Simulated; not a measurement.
# Molecular dynamics of CH₅B

Input file:

```yaml
crystal:
  periodic: [false, false, false]
  atoms:
    - { symbol: B, position_ang: [7.1e-05, -0.017653, 0.022796] }
    - { symbol: C, position_ang: [-0.011775, -0.077822, 1.573843] }
    - { symbol: H, position_ang: [-0.965886, -0.376833, 2.032973] }
    - { symbol: H, position_ang: [0.829668, -0.613101, 2.038698] }
    - { symbol: H, position_ang: [0.127801, 0.993154, 1.847373] }
    - { symbol: H, position_ang: [1.039324, -0.093965, -0.594794] }
    - { symbol: H, position_ang: [-1.019203, 0.186219, -0.59939] }
basis:
  gaussian: { orbitals: def2-SVP }
hamiltonian:
  xc: r2scan
  dispersion: d4
md:
  timestep: 1.0
  n_steps: 139
  ensemble: nve
  temperature: 1500.0
  initial_velocities: maxwell_boltzmann
  seed: 459992
```

Launched with:

```bash
$ dft run input.yaml --threads 1 --pin off --max-ram 2048MiB --backend cpu --events-out ev --progress --plain --runs-dir out
```

It starts from a relaxed structure.

Output, in part (step lines, the closing report, with atoms numbered from 0):

```
md step     0: t =     0.00 fs  T =  1500.0 K  F+E_penalty+E_count = -1791.50934435 eV  E_kin = 0.969450 eV  conserved = -1790.53989436 eV  (22 SCF iters)
[... lines left out ...]
Total energy: -1790.93868545 eV, -65.8157827484 hartree
Atom 0 at    -0.004997    -0.001512     0.025340 Å, force    -2.382220    -3.565952    -0.204743 eV/Å
Atom 1 at     0.017321    -0.058349     1.565375 Å, force    -0.483711    -0.067264     2.239503 eV/Å
Atom 2 at    -1.044667     0.194948     1.914861 Å, force     0.773330    -0.536099    -0.366963 eV/Å
Atom 3 at     0.245461    -1.105389     2.066372 Å, force    -0.413068     1.875770    -1.018048 eV/Å
Atom 4 at     0.615476     0.772417     2.073640 Å, force    -0.220459    -1.143778    -0.586864 eV/Å
Atom 5 at     0.669656     0.687958    -0.532671 Å, force     1.475759     1.887681    -1.530916 eV/Å
Atom 6 at    -0.766572    -0.859596    -0.723728 Å, force     1.250368     1.549640     1.468031 eV/Å
Dipole moment:    -0.000265     0.051175     0.199249 e Å
```

The steps, from the saved trajectory:

```tsv
time (fs)	T (K)	potential energy less start (eV)	conserved less start (meV/atom)
0	1500	0.000	0.00
4	655	0.571	3.50
8	399	0.748	5.22
12	1092	0.280	2.39
16	565	0.641	5.28
20	770	0.501	4.23
24	601	0.621	5.74
28	549	0.652	5.44
32	1169	0.225	1.58
36	546	0.648	4.59
40	577	0.622	3.65
44	998	0.335	1.52
48	719	0.535	4.33
52	960	0.371	3.14
56	464	0.709	5.60
60	587	0.623	4.71
64	1143	0.244	1.99
68	419	0.741	6.02
72	655	0.577	4.42
76	908	0.396	1.99
80	773	0.495	3.62
84	931	0.391	3.38
88	389	0.760	5.96
92	882	0.420	2.89
96	1123	0.256	1.79
100	352	0.779	5.28
104	827	0.459	3.43
108	801	0.473	3.06
112	677	0.563	4.43
116	1004	0.344	3.31
120	377	0.775	7.06
124	691	0.557	4.93
128	952	0.375	3.04
132	510	0.673	4.71
136	820	0.459	2.89
```

The run went to its last step. The conserved energy wandered by up to 7.1 meV per atom (net 4.4 meV per atom), which is poor conservation. Over the second half the temperature averaged 0.50 of the 1500 K drawn at the start: a run that starts near a minimum puts about half its kinetic energy into the potential. A run of 0.14 ps of so small a system gives no equilibrium averages.

The same pairs are bonded in the first frame and the last. Pairs count as bonded within 1.25 times the sum of covalent radii (0.12 Å more for H–H).

Last frame:

```xyz
7
Properties=species:S:1:pos:R:3
B -0.005 -0.002 0.025
C 0.017 -0.058 1.565
H -1.045 0.195 1.915
H 0.245 -1.105 2.066
H 0.616 0.772 2.074
H 0.670 0.688 -0.533
H -0.767 -0.860 -0.724
```

Run time: 2.9 min on 1 thread of Arm Neoverse V2 (shared host), peak memory 0.095 GiB.
